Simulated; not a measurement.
Program: an electronic-structure code. Geometries: PBE0-D4/def2-TZVP. ΔE: electronic, gas phase. CBS: MP2 limit from def2 TZ/QZ plus the TZ coupled-cluster correction, frozen cores. This one scheme is used for every species. DFT in def2-TZVPP. B3LYP here is the variant with VWN-RPA as its local correlation; programs differ in this. Open shells (•) are unrestricted, without spin–orbit coupling. One conformer a species, not always the lowest.

Consider the homolysis of the C–O bond: `COCF` → `[CH3]`• + `[O]CF`•.

Task: What is ΔE at CCSD(T)/CBS? (Estimate.)

Result: Computed: +90.3 kcal/mol.

Task: What do these levels give: PBE0-D4, PBE0, B3LYP, LC-ωPBE, CCSD(T)/def2-SVP, CCSD(T)/def2-TZVPP? (Estimate.)

Result: the program gave: PBE0-D4 84.2, PBE0 83.2, B3LYP 80.2, LC-ωPBE 84.3, CCSD(T)/def2-SVP 86.4, CCSD(T)/def2-TZVPP 87.6 kcal/mol.

Largest T1 diagnostic among the species: 0.021.

From BLYP to BHLYP (50 % exact exchange), in def2-TZVPP and without D4, ΔE moves by +1.3 kcal/mol. The D4 term adds +2.0 kcal/mol with B3LYP and +1.0 kcal/mol with PBE0; it sums over pairs of atoms, weighted by their polarisabilities, and B3LYP, whose exchange is more repulsive, gets the larger term.

Wall times of runs on species here (4 to 9 atoms): PBE0-D4/def2-TZVPP single point (3 runs), 0.35 to 1.7 s each; PBE0-D4/def2-TZVP vibrational analysis (3 runs), 3.1 to 52 s each. They ran on 2 to 4 threads of AMD EPYC 7R13 or Arm Neoverse V1 (where recorded). Some hosts were shared, so the times are rough. The program was a development build.
